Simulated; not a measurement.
Input (wB97X/def2-TZVPD) for the methanol radical anion, whose extra electron is unbound and held only by the finite basis:

Input:
```yaml
crystal:
  periodic: [false, false, false]
  atoms:
    - {symbol: C, position_ang: [-0.62772993, 0.18257588, 0.08635453]}
    - {symbol: O, position_ang: [0.68087813, -0.32580142, -0.06663957]}
    - {symbol: H, position_ang: [-0.99068994, 0.05099455, 1.11969825]}
    - {symbol: H, position_ang: [-1.33337416, -0.31309943, -0.60155904]}
    - {symbol: H, position_ang: [-0.61695113, 1.28213319, -0.14837849]}
    - {symbol: H, position_ang: [1.26036975, 0.49092782, -0.35477130]}
basis:
  gaussian:
    orbitals: def2-TZVPD
hamiltonian:
  xc: {name: wB97X}
total_charge: -1
magnetization: {spin_polarized: true, initial_magnetization: 1}
```

End of the output:

```
integrals: 0.03 GiB planned
562 factors; their error is unknown
integrals: 0.06 GiB planned
243 factors; integrals over basis functions are off by at most 1.5e-5 eV
mean field: 0.48 GiB planned
mean field evaluation 1: about -3146.6682 eV, gradient 1.4e1 eV
mean field evaluation 2: about -3147.2188 eV, gradient 1.1e1 eV
mean field evaluation 4: about -3147.6688 eV, gradient 9.3e-1 eV
mean field evaluation 8: about -3147.7046 eV, gradient 1.8e-1 eV
mean field evaluation 16: about -3147.6867 eV, gradient 1.2e-2 eV
mean field evaluation 32: about -3147.0375 eV, gradient 4.2e0 eV
integrals: 0.11 GiB planned
a density is far from that of the atoms, so the factors are made again for it
816 factors; integrals over basis functions are off by at most 9.7e-4 eV
245 factors; integrals over basis functions are off by at most 1.4e-5 eV
mean field: 0.56 GiB planned
mean field -3147.68652177 eV, -115.6753460964 hartree, gradient 3.1e-5 eV, S^2 0.750971; 0 other end points of the search recorded, 0 dependent functions left out
reference -3147.68652435 eV, -115.6753461913 hartree; 10, 9 occupied and 103, 104 virtual orbitals, 816 factors
Total energy: -3147.68652435 eV, -115.6753461913 hartree
```
